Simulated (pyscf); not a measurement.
F–Sn(Cl)(Cl)–Cl + H₂ → Cl–SnH(Cl)–Cl + HF, a four-centre exchange (singlet surface; F–Sn, H–H broken, H–Sn, F–H formed). Structures and frequencies: ωB97X-D3(BJ)/def2-SVP in PySCF. Energies in kcal/mol from the separated reactants.

Small-basis levels: PySCF, no dispersion term, spherical d functions. AM1 to PM7: differences of heats of formation from MOPAC. GFN2-xTB: tblite. Cost: rough CPU time at the saddle relative to B3LYP/6-31G*+LANL2DZ, from one job on a shared machine.

```json
[
 {"level": "HF/6-31G*+LANL2DZ", "barrier": "57.2", "reaction energy": "+12.8", "cost": "0.1"},
 {"level": "MP2/6-31G*+LANL2DZ", "barrier": "51.4", "reaction energy": "+24.6", "cost": "0.2"},
 {"level": "SVWN5/6-31G*+LANL2DZ", "barrier": "23.6", "reaction energy": "+18.7", "cost": "1.0"},
 {"level": "BP86/6-31G*+LANL2DZ", "barrier": "36.3", "reaction energy": "+20.6", "cost": "1"},
 {"level": "PBE/6-31G*+LANL2DZ", "barrier": "(withheld)", "reaction energy": "+20.9", "cost": "1"},
 {"level": "B3LYP/LANL2DZ", "barrier": "39.8", "reaction energy": "+13.5", "cost": "0.6"},
 {"level": "B3LYP/6-31G*+LANL2DZ", "barrier": "42.0", "reaction energy": "+21.4", "cost": "1"},
 {"level": "B3LYP/6-311+G**+LANL2DZ", "barrier": "36.9", "reaction energy": "+5.7", "cost": "2"},
 {"level": "GFN2-xTB", "barrier": "44.4", "reaction energy": "+7.5", "cost": "–"},
 {"level": "AM1", "barrier": "50.9", "reaction energy": "+5.2", "cost": "–"},
 {"level": "PM3", "barrier": "79.2", "reaction energy": "+11.9", "cost": "–"},
 {"level": "PM7", "barrier": "(withheld)", "reaction energy": "+33.9", "cost": "–"},
 {"level": "ωB97M-D3(BJ)/def2-TZVP", "barrier": "(withheld)", "reaction energy": "+5.0", "cost": "–"}
]
```

Some entries are withheld; supply them.


- PBE/6-31G*+LANL2DZ, barrier: 34.4
- PM7, barrier: 61.1
- ωB97M-D3(BJ)/def2-TZVP, barrier: 35.3

Against the last row the barrier runs from -11.7 (SVWN5/6-31G*+LANL2DZ) to +43.9 kcal/mol (PM3). ωB97M-D3(BJ)/def2-TZVP has limits of its own. On the product side the descent ends in a complex (not fully relaxed), 5.1 kcal/mol under the separated species and 34.4 kcal/mol under the saddle at ωB97X-D3(BJ)/def2-TZVP. This is the saddle that the search found; another between the same sides may lie lower. Tin carries the def2 core potential in the def2 bases and that of LANL2DZ in the small ones, without spin-orbit coupling.
